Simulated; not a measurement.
**Molecular dynamics of C$_{2}$H$_{7}$B**

input.yaml

```yaml
crystal:
  periodic: [false, false, false]
  atoms:
    - { symbol: C, position_ang: [-0.964356, 0.816695, -0.532502] }
    - { symbol: B, position_ang: [-0.245311, -0.482053, -0.120275] }
    - { symbol: C, position_ang: [1.212423, -0.516955, 0.537626] }
    - { symbol: H, position_ang: [-2.04957, 0.640651, -0.530149] }
    - { symbol: H, position_ang: [-0.75525, 0.941678, -1.599016] }
    - { symbol: H, position_ang: [-0.716853, 1.693393, 0.054845] }
    - { symbol: H, position_ang: [-0.832714, -1.472039, -0.220486] }
    - { symbol: H, position_ang: [1.462059, 0.389303, 1.105708] }
    - { symbol: H, position_ang: [1.925613, -0.527946, -0.30112] }
    - { symbol: H, position_ang: [1.287726, -1.344705, 1.257503] }
basis:
  gaussian: { orbitals: STO-3G }
hamiltonian:
  xc: hf
md:
  timestep: 0.25
  n_steps: 250
  ensemble: nve
  temperature: 200.0
  initial_velocities: maxwell_boltzmann
  seed: 115255
  masses: [{ species: H, mass: 10.0 }]
```

Launched with:

```bash
$ dft run input.yaml --threads 1 --pin off --max-ram 2048MiB --backend cpu --events-out ev --progress --plain --runs-dir out
```

It goes on from the last frame of an earlier run, with new velocities.

Output, in part (one step line in 5, the closing report, with atoms numbered from 0):

```
md step     0: t =     0.00 fs  T =   200.0 K  F+E_penalty+E_count = -2809.71646441 eV  E_kin = 0.206816 eV  conserved = -2809.50964841 eV  (24 SCF iters)
md step     5: t =     1.25 fs  T =   176.1 K  F+E_penalty+E_count = -2809.69174812 eV  E_kin = 0.182136 eV  conserved = -2809.50961262 eV  (25 SCF iters)
md step    10: t =     2.50 fs  T =   157.9 K  F+E_penalty+E_count = -2809.67288285 eV  E_kin = 0.163304 eV  conserved = -2809.50957931 eV  (24 SCF iters)
md step    15: t =     3.75 fs  T =   157.6 K  F+E_penalty+E_count = -2809.67255399 eV  E_kin = 0.162988 eV  conserved = -2809.50956649 eV  (24 SCF iters)
md step    20: t =     5.00 fs  T =   179.9 K  F+E_penalty+E_count = -2809.69563883 eV  E_kin = 0.186057 eV  conserved = -2809.50958162 eV  (24 SCF iters)
md step    25: t =     6.25 fs  T =   219.3 K  F+E_penalty+E_count = -2809.73635451 eV  E_kin = 0.226737 eV  conserved = -2809.50961764 eV  (25 SCF iters)
md step    30: t =     7.50 fs  T =   262.4 K  F+E_penalty+E_count = -2809.78098163 eV  E_kin = 0.271325 eV  conserved = -2809.50965641 eV  (24 SCF iters)
md step    35: t =     8.75 fs  T =   295.1 K  F+E_penalty+E_count = -2809.81482211 eV  E_kin = 0.305144 eV  conserved = -2809.50967789 eV  (24 SCF iters)
md step    40: t =    10.00 fs  T =   309.6 K  F+E_penalty+E_count = -2809.82982220 eV  E_kin = 0.320151 eV  conserved = -2809.50967116 eV  (24 SCF iters)
md step    45: t =    11.25 fs  T =   308.3 K  F+E_penalty+E_count = -2809.82843752 eV  E_kin = 0.318793 eV  conserved = -2809.50964414 eV  (24 SCF iters)
md step    50: t =    12.50 fs  T =   300.9 K  F+E_penalty+E_count = -2809.82080924 eV  E_kin = 0.311192 eV  conserved = -2809.50961763 eV  (25 SCF iters)
md step    55: t =    13.75 fs  T =   297.1 K  F+E_penalty+E_count = -2809.81684651 eV  E_kin = 0.307236 eV  conserved = -2809.50961042 eV  (24 SCF iters)
md step    60: t =    15.00 fs  T =   299.5 K  F+E_penalty+E_count = -2809.81935329 eV  E_kin = 0.309730 eV  conserved = -2809.50962361 eV  (25 SCF iters)
md step    65: t =    16.25 fs  T =   303.4 K  F+E_penalty+E_count = -2809.82342080 eV  E_kin = 0.313777 eV  conserved = -2809.50964383 eV  (24 SCF iters)
md step    70: t =    17.50 fs  T =   301.3 K  F+E_penalty+E_count = -2809.82122349 eV  E_kin = 0.311567 eV  conserved = -2809.50965692 eV  (24 SCF iters)
md step    75: t =    18.75 fs  T =   288.0 K  F+E_penalty+E_count = -2809.80743184 eV  E_kin = 0.297776 eV  conserved = -2809.50965628 eV  (24 SCF iters)
md step    80: t =    20.00 fs  T =   263.4 K  F+E_penalty+E_count = -2809.78200928 eV  E_kin = 0.272367 eV  conserved = -2809.50964242 eV  (25 SCF iters)
md step    85: t =    21.25 fs  T =   232.6 K  F+E_penalty+E_count = -2809.75015317 eV  E_kin = 0.240533 eV  conserved = -2809.50962057 eV  (24 SCF iters)
md step    90: t =    22.50 fs  T =   203.7 K  F+E_penalty+E_count = -2809.72022738 eV  E_kin = 0.210628 eV  conserved = -2809.50959909 eV  (23 SCF iters)
md step    95: t =    23.75 fs  T =   184.6 K  F+E_penalty+E_count = -2809.70044524 eV  E_kin = 0.190858 eV  conserved = -2809.50958733 eV  (23 SCF iters)
md step   100: t =    25.00 fs  T =   179.5 K  F+E_penalty+E_count = -2809.69520979 eV  E_kin = 0.185618 eV  conserved = -2809.50959223 eV  (23 SCF iters)
md step   105: t =    26.25 fs  T =   186.5 K  F+E_penalty+E_count = -2809.70251425 eV  E_kin = 0.192900 eV  conserved = -2809.50961389 eV  (23 SCF iters)
md step   110: t =    27.50 fs  T =   197.7 K  F+E_penalty+E_count = -2809.71402948 eV  E_kin = 0.204386 eV  conserved = -2809.50964340 eV  (25 SCF iters)
md step   115: t =    28.75 fs  T =   202.3 K  F+E_penalty+E_count = -2809.71882384 eV  E_kin = 0.209160 eV  conserved = -2809.50966369 eV  (24 SCF iters)
md step   120: t =    30.00 fs  T =   193.6 K  F+E_penalty+E_count = -2809.70982173 eV  E_kin = 0.200163 eV  conserved = -2809.50965876 eV  (24 SCF iters)
md step   125: t =    31.25 fs  T =   174.0 K  F+E_penalty+E_count = -2809.68956630 eV  E_kin = 0.179939 eV  conserved = -2809.50962695 eV  (24 SCF iters)
md step   130: t =    32.50 fs  T =   155.6 K  F+E_penalty+E_count = -2809.67045498 eV  E_kin = 0.160867 eV  conserved = -2809.50958788 eV  (24 SCF iters)
md step   135: t =    33.75 fs  T =   152.5 K  F+E_penalty+E_count = -2809.66725508 eV  E_kin = 0.157685 eV  conserved = -2809.50957042 eV  (25 SCF iters)
md step   140: t =    35.00 fs  T =   171.1 K  F+E_penalty+E_count = -2809.68655419 eV  E_kin = 0.176967 eV  conserved = -2809.50958731 eV  (25 SCF iters)
md step   145: t =    36.25 fs  T =   205.5 K  F+E_penalty+E_count = -2809.72208427 eV  E_kin = 0.212460 eV  conserved = -2809.50962457 eV  (25 SCF iters)
md step   150: t =    37.50 fs  T =   241.7 K  F+E_penalty+E_count = -2809.75962202 eV  E_kin = 0.249964 eV  conserved = -2809.50965812 eV  (24 SCF iters)
md step   155: t =    38.75 fs  T =   267.1 K  F+E_penalty+E_count = -2809.78590474 eV  E_kin = 0.276231 eV  conserved = -2809.50967369 eV  (24 SCF iters)
md step   160: t =    40.00 fs  T =   275.2 K  F+E_penalty+E_count = -2809.79423539 eV  E_kin = 0.284564 eV  conserved = -2809.50967120 eV  (25 SCF iters)
md step   165: t =    41.25 fs  T =   266.3 K  F+E_penalty+E_count = -2809.78507400 eV  E_kin = 0.275418 eV  conserved = -2809.50965608 eV  (24 SCF iters)
md step   170: t =    42.50 fs  T =   246.1 K  F+E_penalty+E_count = -2809.76410528 eV  E_kin = 0.254471 eV  conserved = -2809.50963431 eV  (23 SCF iters)
md step   175: t =    43.75 fs  T =   222.6 K  F+E_penalty+E_count = -2809.73977083 eV  E_kin = 0.230158 eV  conserved = -2809.50961271 eV  (24 SCF iters)
md step   180: t =    45.00 fs  T =   204.0 K  F+E_penalty+E_count = -2809.72050251 eV  E_kin = 0.210904 eV  conserved = -2809.50959857 eV  (25 SCF iters)
md step   185: t =    46.25 fs  T =   195.4 K  F+E_penalty+E_count = -2809.71169981 eV  E_kin = 0.202101 eV  conserved = -2809.50959848 eV  (25 SCF iters)
md step   190: t =    47.50 fs  T =   197.1 K  F+E_penalty+E_count = -2809.71342657 eV  E_kin = 0.203814 eV  conserved = -2809.50961268 eV  (25 SCF iters)
md step   195: t =    48.75 fs  T =   203.8 K  F+E_penalty+E_count = -2809.72035458 eV  E_kin = 0.210721 eV  conserved = -2809.50963391 eV  (25 SCF iters)
md step   200: t =    50.00 fs  T =   208.1 K  F+E_penalty+E_count = -2809.72480160 eV  E_kin = 0.215153 eV  conserved = -2809.50964829 eV  (24 SCF iters)
md step   205: t =    51.25 fs  T =   205.2 K  F+E_penalty+E_count = -2809.72187303 eV  E_kin = 0.212229 eV  conserved = -2809.50964437 eV  (24 SCF iters)
md step   210: t =    52.50 fs  T =   197.1 K  F+E_penalty+E_count = -2809.71344061 eV  E_kin = 0.203816 eV  conserved = -2809.50962427 eV  (24 SCF iters)
md step   215: t =    53.75 fs  T =   191.0 K  F+E_penalty+E_count = -2809.70707928 eV  E_kin = 0.197474 eV  conserved = -2809.50960570 eV  (24 SCF iters)
md step   220: t =    55.00 fs  T =   193.4 K  F+E_penalty+E_count = -2809.70960210 eV  E_kin = 0.199995 eV  conserved = -2809.50960665 eV  (23 SCF iters)
md step   225: t =    56.25 fs  T =   204.2 K  F+E_penalty+E_count = -2809.72080857 eV  E_kin = 0.211184 eV  conserved = -2809.50962496 eV  (24 SCF iters)
md step   230: t =    57.50 fs  T =   217.1 K  F+E_penalty+E_count = -2809.73409464 eV  E_kin = 0.224453 eV  conserved = -2809.50964176 eV  (41 SCF iters)
md step   235: t =    58.75 fs  T =   226.0 K  F+E_penalty+E_count = -2809.74335057 eV  E_kin = 0.233710 eV  conserved = -2809.50964101 eV  (23 SCF iters)
md step   240: t =    60.00 fs  T =   231.2 K  F+E_penalty+E_count = -2809.74866032 eV  E_kin = 0.239034 eV  conserved = -2809.50962584 eV  (25 SCF iters)
md step   245: t =    61.25 fs  T =   237.6 K  F+E_penalty+E_count = -2809.75535860 eV  E_kin = 0.245747 eV  conserved = -2809.50961194 eV  (25 SCF iters)
md step   250: t =    62.50 fs  T =   250.3 K  F+E_penalty+E_count = -2809.76839564 eV  E_kin = 0.258783 eV  conserved = -2809.50961232 eV  (43 SCF iters)
Total energy: -2809.76839564 eV, -103.2570840102 hartree
Atom 0 at    -0.926249     0.801046    -0.559322 Å, force    -2.588137    -1.349654     0.656062 eV/Å
Atom 1 at    -0.335037    -0.533180    -0.025316 Å, force     2.010339    -0.265818    -0.181420 eV/Å
Atom 2 at     1.155958    -0.468035     0.548924 Å, force    -0.934116    -0.863361     1.058386 eV/Å
Atom 3 at    -2.021771     0.761339    -0.458491 Å, force     0.669891     0.549270     0.027754 eV/Å
Atom 4 at    -0.749397     0.852095    -1.606426 Å, force     0.470654     0.252123    -1.061362 eV/Å
Atom 5 at    -0.526839     1.646606    -0.059820 Å, force     0.269479     1.015818     0.245875 eV/Å
Atom 6 at    -0.808167    -1.582477    -0.225965 Å, force    -0.295524     0.314759     0.174299 eV/Å
Atom 7 at     1.325727     0.358173     1.231179 Å, force    -0.141922     0.225419    -0.244413 eV/Å
Atom 8 at     1.804561    -0.326147    -0.308559 Å, force     0.287784    -0.254072     0.056698 eV/Å
Atom 9 at     1.415940    -1.373947     1.111358 Å, force     0.251553     0.375516    -0.731879 eV/Å
Dipole moment:    -0.020709     0.045880    -0.001571 e Å
```

The run went to its last step. The conserved energy stayed within 0.0082 meV per atom of its start (net change 0.0036 meV per atom), so the integration is sound. A run of 0.062 ps of so small a system gives no equilibrium averages. Limits of this set-up: minimal basis.

The same pairs are bonded in the first frame and the last. Pairs count as bonded within 1.25 times the sum of covalent radii (0.12 Å more for H–H).

Last frame:

```xyz
10
Properties=species:S:1:pos:R:3
C -0.926 0.801 -0.559
B -0.335 -0.533 -0.025
C 1.156 -0.468 0.549
H -2.022 0.761 -0.459
H -0.749 0.852 -1.606
H -0.527 1.647 -0.060
H -0.808 -1.583 -0.226
H 1.326 0.358 1.231
H 1.805 -0.326 -0.309
H 1.416 -1.374 1.111
```

Run time: 87 s on 1 thread of Intel(R) Xeon(R) Processor @ 2.70GHz, on a shared host, peak memory 0.08 GiB.
